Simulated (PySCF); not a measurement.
# FCI/STO-6G run of AlH3S (SMILES [AlH2][SH])

What is the vertical singlet–triplet gap of AlH3S at FCI/STO-6G? 

Program for the calculation: PySCF 2.14.0.

13 further runs of the same task are left out: 1 that didn't finish, 12 set aside as unsound or not needed.

## Step 1: The structure to begin with

AlH3S has 5 atoms, charge 0, and is taken as a singlet. SMILES: `[AlH2][SH]`. Geometry: relaxed at PBE0-D4/def2-TZVP.

Bond lengths: Al1–S2 2.181 Å, Al1–H3 1.579 Å, Al1–H4 1.581 Å, S2–H5 1.344 Å. Angles: Al1–S2–H5 93.7°, S2–Al1–H3 116.5°, S2–Al1–H4 118.9°, H3–Al1–H4 124.6°.

## Step 2: A single-point energy at FCI/STO-6G

File input.py:

```python
from pyscf import gto, scf, mcscf
from pyscf import fci

molecule = gto.M(
    atom=[
    ('Al', (-0.616100, -0.064200, -0.181700)),
    ('S', (1.129100, -0.343100, 1.096600)),
    ('H', (-1.981700, -0.650100, 0.351100)),
    ('H', (-0.441100, 0.696000, -1.556400)),
    ('H', (1.959700, 0.287800, 0.249000)),
],
    verbose=3,
    basis='sto-6g',
    max_memory=1860,
)

calc0 = scf.RHF(molecule)
calc0.conv_tol = 1e-10
calc0.kernel()
if not calc0.converged:
    calc0 = calc0.newton().run(calc0.mo_coeff, calc0.mo_occ)

cas = mcscf.CASCI(calc0, calc0.mo_coeff.shape[-1] - 10, (molecule.nelec[0] - 10, molecule.nelec[1] - 10))  # full CI above the frozen core
cas.fcisolver = fci.direct_spin0.FCI(molecule)  # even spin states alone
cas.kernel()
print('<S^2> = %.4f' % cas.fcisolver.spin_square(cas.ci, cas.ncas, cas.nelecas)[0])
e_tot = cas.e_tot
print('Final energy', e_tot)
```

Started as:

```console
OMP_NUM_THREADS=1 python input.py
```

Log:

```text
converged SCF energy = -638.910380433462
CASCI E = -638.989833456218  E(CI) = -25.1724821111034  S^2 = 0.0000000
<S^2> = 0.0000
Final energy -638.9898334562175
```

Wall time 5.1 s (1 thread of AMD EPYC 7R43 (Zen 3), shared host); peak memory 0.14 GiB.

## Step 3: The triplet

File input.xyz:

```xyz
5

Al    -0.616100    -0.064200    -0.181700
S      1.129100    -0.343100     1.096600
H     -1.981700    -0.650100     0.351100
H     -0.441100     0.696000    -1.556400
H      1.959700     0.287800     0.249000
```

File run.py:

```python
from pyscf import gto, mcscf

system = gto.M(
    atom='input.xyz',
    basis='sto-6g',
    charge=0,
    max_memory=1860,
    spin=2,
    verbose=3,
)

mf = system.ROHF()
mf.conv_tol = 1e-10
mf.kernel()
if not mf.converged:
    mf = mf.newton().run(mf.mo_coeff, mf.mo_occ)

cas = mcscf.CASCI(mf, mf.mo_coeff.shape[-1] - 10, (system.nelec[0] - 10, system.nelec[1] - 10))  # full CI above the frozen core
cas.fix_spin_(ss=2.0)
cas.kernel()
e_tot = cas.e_tot
print('E(%s) = %.9f' % ('FCI', e_tot))
```

Started as:

```console
OMP_NUM_THREADS=1 python run.py
```

Log:

```text
converged SCF energy = -638.66132783957
CASCI E = -638.736479727297  E(CI) = -24.9229425297297  S^2 = 2.0000000
E(FCI) = -638.736479727
```

It took 4.8 s on 1 thread of AMD EPYC 7R43 (Zen 3), shared host; peak memory 0.14 GiB.

## Step 4: What came out

At FCI/STO-6G, 10 core orbitals frozen:

| quantity | value |
| --- | --- |
| singlet: total energy | -638.98983 Eh |
| singlet: dipole moment (Hartree–Fock density) | 1.50 D |
| singlet: HOMO energy (Hartree–Fock orbitals) | -6.72 eV |
| singlet: LUMO energy (Hartree–Fock orbitals) | 8.61 eV |
| singlet: HOMO–LUMO gap (Hartree–Fock orbitals) | 15.33 eV |
| singlet: correlation energy (10 core orbitals frozen) | -79.5 mEh |
| triplet: total energy | -638.73648 Eh |
| triplet: dipole moment (Hartree–Fock density) | 5.82 D |
| triplet: correlation energy (10 core orbitals frozen) | -75.2 mEh |
| vertical energy of the triplet above the singlet | 6.894 eV |

What this shows: At this shape the triplet lies 6.89 eV (665 kJ/mol) above the singlet. In a minimal basis such a difference can be off by several eV, whatever the method. Mulliken charges (triplet) of the mean-field density run from -0.31 on H3 to +0.32 on Al1; they depend strongly on the basis.
